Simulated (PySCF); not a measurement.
PySCF input:

```python
from pyscf import gto, scf, dft

mol = gto.M(
    atom='''
    C     0.00321063    1.07723153    0.05140708
    C    -0.00311261   -1.04434114   -0.04983750
    C    -1.09975982    0.06552535   -0.00413319
    C     1.10012885    0.05829224    0.01004195
    H     0.00642986    2.15734776    0.10295182
    H     0.00083048   -1.63620330   -0.96378666
    H    -0.01083500   -1.72051080    0.80359931
    H    -1.75911514    0.02859720    0.87116926
    H    -1.74750663    0.11249291   -0.88758417
    H     1.74789278    0.01706635    0.89376693
    H     1.75950128    0.10096206   -0.86498650
    ''',
    basis='def2-tzvpd',
    charge=0,
    spin=1,
    verbose=4,
)

mf = dft.UKS(mol, xc='m062x').density_fit(auxbasis='def2-universal-jkfit')
mf.grids.level = 4
mf.conv_tol = 1e-9
mf.max_cycle = 100
mf.max_memory = 1500
mf.kernel()
if not mf.converged:
    mf = mf.newton()
    mf.kernel(mf.make_rdm1())
for _ in range(2):
    mo, _, stable, _ = mf.stability(return_status=True)
    if stable:
        break
    mf.kernel(mf.make_rdm1(mo, mf.mo_occ))
mf.analyze()
```

Task: What final total energy does it print?

Result: -156.51570 Eh (M06-2X/def2-TZVPD).

It need not be the lowest isomer of its formula.
